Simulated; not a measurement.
Spectroscopic constants of LiH, closed-shell singlet (the spin of the measured ground state).

D_e counts from the fitted minimum to each atom's lowest state at the same level, without counterpoise. The singlet is restricted.

Correlated levels freeze the inner cores; with def2 sets outer-core shells near the valence are correlated too. CBS(a, b) extrapolates the correlation energy as X⁻³ and adds the Hartree–Fock energy of set b.

Run with an electronic-structure code. Values without a source in brackets are computed.

Problem. Give the bond energy D_e at the level CCSD(T)/aug-cc-pVQZ.

Solution. 2.49 eV
